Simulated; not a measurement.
What does this script print? It uses the DFT code, driven from Python.

`run_torsion.py`:
```python
# -*- coding: utf-8 -*-
import dft as az
from ase import Atoms

atoms = Atoms(["S", "C", "O", "C", "S", "H", "H"], positions=[
    (-1.3218, -2.2672, 0.7166),
    (-0.8812, -0.7027, 0.2655),
    (0.4073, -0.5048, 0.0605),
    (0.8942, 0.7453, -0.2842),
    (2.4423, 0.9903, -0.5408),
    (-1.5229, 0.192, 0.1138),
    (0.0435, 1.4791, -0.3771),
])

first = az.Crystal.molecule_from_ase(atoms).calculation()
first = first.basis(gaussian="cc-pVDZ").functional("pbe0")
first = first.relax(force_tolerance=0.02, max_steps=80)
atoms.positions = first.run(threads=1, backend="cpu").report["positions_ang"]

start = atoms.get_dihedral(1, 2, 3, 4)
energies = {}
for turn in range(0, 360, 40):
    turned = atoms.copy()
    turned.set_dihedral(1, 2, 3, 4, start + turn, indices=[3, 4, 6])
    calculation = az.Crystal.molecule_from_ase(turned).calculation().basis(gaussian="cc-pVDZ").correlation("mp2")
    energies[round((start + turn) % 360)] = calculation.run(threads=1, backend="cpu").report["free_energy_ev"]
floor = min(energies.values())
print("dihedral C1-O2-C3-S4 (deg)   E - E(min) (eV)")
for angle, e in sorted(energies.items()):
    print(f"{angle:8d} {(e - floor):14.3f}  " + "#" * int(30 * (e - floor) / max(max(energies.values()) - floor, 1e-9)))
```

Output of `python run_torsion.py`:
```text
dihedral C1-O2-C3-S4 (deg)   E - E(min) (eV)
      20          0.042  ####
      60          0.155  ###############
     100          0.302  ##############################
     140          0.130  ############
     180          0.000
     220          0.130  ############
     260          0.302  #############################
     300          0.156  ###############
     340          0.041  ####
```

The lowest point is at 180° and the highest at 100°, 0.302 eV (29.1 kJ/mol) above it, with the rest of the molecule held.

What to keep in mind:
- The scan is rigid and the energies are electronic, in a modest basis. With rigid groups the curve can differ much from the relaxed path, the start wasn't checked as a minimum of this torsion, and equivalent turns needn't return to the same energy.
- The start is relaxed with a density functional and scanned with the wavefunction method, so it isn't exactly that method's minimum.
- By the engine's processor time: 34 s on 1 thread of Intel(R) Xeon(R) Processor @ 2.30GHz, with other jobs on the host, peak memory 0.3 GiB.
